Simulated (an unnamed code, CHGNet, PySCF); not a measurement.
## Zinc-blende AlN (metastable phase): lattice constant a by level of theory

No measured value is used here.

| level (code) | value (Å) |
|---|---|
| CHGNet 0.3.0 | 4.399 |
| PBE (PySCF) | 4.407 ± 0.02 |
| PBE0 (PySCF) | 4.352 ± 0.02 |
| Hartree–Fock (unnamed code) | 4.363 |
| MP2 (PySCF) | … |
| CCSD (PySCF) | … |
| CCSD(T) (PySCF) | 4.383 ± 0.02 |

**Question.** Fill in the missing entries.

**Answer.** 
- MP2 (PySCF), value (Å): 4.388 ± 0.02
- CCSD (PySCF), value (Å): 4.374 ± 0.02

A ± on a computed value is a rough bar: the spread of its extrapolation, a floor set from checks against published values, or a statistical error.

Machine-learned potentials (CHGNet 0.3.0) are trained on DFT data: a solid inside that data is no test of them.

The unnamed code is a program for electronic structure.
